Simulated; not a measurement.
Input (CCSD(T)/aug-cc-pVDZ):

Input:
```yaml
crystal:
  periodic: [false, false, false]
  atoms:
    - {symbol: C, position_ang: [1.12919533, -0.39406295, -0.00164990]}
    - {symbol: C, position_ang: [-0.14143027, 0.51242111, -0.00266185]}
    - {symbol: O, position_ang: [-1.28208088, -0.15550863, 0.00560815]}
    - {symbol: H, position_ang: [0.02137937, 1.21875287, 0.88106336]}
    - {symbol: H, position_ang: [0.01494044, 1.20774330, -0.89622607]}
    - {symbol: H, position_ang: [2.06517780, 0.18990598, -0.00865831]}
    - {symbol: H, position_ang: [1.11748454, -1.03576096, 0.88706791]}
    - {symbol: H, position_ang: [1.11107452, -1.04672109, -0.88224163]}
basis:
  gaussian:
    orbitals: aug-cc-pVDZ
total_charge: -1
magnetization: {spin_polarized: false}
correlation: {method: ccsd_t, electrons: outside_noble_gas}
output: {forces: true}
```

End of the output:

```
cycle  15  -15.13390915 eV  change    1.5e-5 eV  update   1.3e-5
cycle  16  -15.13390487 eV  change    4.3e-6 eV  update   6.5e-6
cycle  17  -15.13390593 eV  change   -1.1e-6 eV  update   4.0e-6
perturbative correction -0.53604490 eV, -0.0196992866 hartree
the calculation of the forces begins
Total energy: -4191.92318976 eV, -154.0503358360 hartree
Atom 0 at     1.129195    -0.394063    -0.001650 Å, force    -0.140904     0.098944    -0.000102 eV/Å
Atom 1 at    -0.141430     0.512421    -0.002662 Å, force     1.100933     0.596207    -0.007682 eV/Å
Atom 2 at    -1.282081    -0.155509     0.005608 Å, force    -1.224362    -0.655134     0.008494 eV/Å
Atom 3 at     0.021379     1.218753     0.881063 Å, force    -0.024332     0.108569     0.193608 eV/Å
Atom 4 at     0.014940     1.207743    -0.896226 Å, force    -0.025739     0.106163    -0.194757 eV/Å
Atom 5 at     2.065178     0.189906    -0.008658 Å, force     0.348822     0.277649    -0.002984 eV/Å
Atom 6 at     1.117485    -1.035761     0.887068 Å, force    -0.015795    -0.263781     0.392025 eV/Å
Atom 7 at     1.111075    -1.046721    -0.882242 Å, force    -0.018623    -0.268616    -0.388602 eV/Å
Dipole moment:     0.781954     0.063215    -0.003225 e Å
```
